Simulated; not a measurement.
The input, for the program:

```yaml
crystal:
  periodic: [false, false, false]
  atoms:
    - {symbol: Ti, position_ang: [0.000000, 0.000000, 0.478734]}
    - {symbol: N, position_ang: [0.000000, 0.000000, -1.356571]}
    - {symbol: H, position_ang: [0.000000, 0.830954, -1.941822]}
    - {symbol: H, position_ang: [0.000000, -0.830954, -1.941822]}
basis:
  gaussian: {orbitals: def2-SVP}
total_charge: 1
magnetization: {spin_polarized: true, initial_magnetization: 2}
hamiltonian: {xc: {name: wB97M-V}}
output: {forces: true, orbitals: {seedname: orbitals}}
```

```sh
$ dft run in.yaml --threads 1 --pin off --events-out ev --progress --plain --max-ram 2393MiB
```

Question: Roughly how long does this take on 1 thread of Arm Neoverse V2, shared host, and how much host memory?

Answer: 53 s wall and 0.28 GiB.

```
  # Of w^i u^j: cxij and so on, Table III.
  gx(w, u) = 1 - cx + cx01*u + cx10*w
  gss(w, u) = css00 + css04*u^4 + css10*w + css20*w^2 + css43*w^4*u^3
  gos(w, u) = cos00 + cos10*w + (cos20 + cos21*u)*w^2 + (cos60 + cos61*u)*w^6
      + integral(e_c_pw_mod_opposite_spin*gos(b97_w_opposite, b97_u_opposite)) + vv10(b, c)
598 factors; integrals over basis functions are off by at most 1.3e-3 eV
136 factors; integrals over basis functions are off by at most 2.5e-4 eV
mean field evaluation 1: about -24604.8841 eV, gradient 6.3e1 eV
mean field evaluation 2: about -24525.2356 eV, gradient 1.3e2 eV
mean field evaluation 4: about -24622.2867 eV, gradient 4.2e0 eV
mean field evaluation 8: about -24622.5345 eV, gradient 7.1e-1 eV
mean field evaluation 16: about -24623.4804 eV, gradient 5.6e-2 eV
mean field evaluation 32: about -24623.4778 eV, gradient 7.6e-1 eV
mean field -24623.48047173 eV, -904.8962169414 hartree, gradient 1.5e-8 eV, S^2 2.010020; 3 other end points of the search recorded, 0 dependent functions left out
the calculation of the forces begins
reference -24623.48053036 eV, -904.8962190963 hartree; 16, 14 occupied and 39, 41 virtual orbitals, 598 factors
Total energy: -24623.48053036 eV, -904.8962190963 hartree
Atom 0 at     0.000000     0.000000     0.478734 Å, force    -0.000000    -0.000000     0.718111 eV/Å
Atom 1 at     0.000000     0.000000    -1.356571 Å, force     0.000000    -0.000000    -0.045604 eV/Å
Atom 2 at     0.000000     0.830954    -1.941822 Å, force    -0.000000     0.105422    -0.336254 eV/Å
Atom 3 at     0.000000    -0.830954    -1.941822 Å, force    -0.000000    -0.105422    -0.336254 eV/Å
Dipole moment:    -0.000000     0.000000     0.795478 e Å
```

Forces (eV/Å):
```
Ti   0.000  0.000  0.718
N    0.000  0.000 -0.046
H    0.000  0.105 -0.336
H    0.000 -0.105 -0.336
```
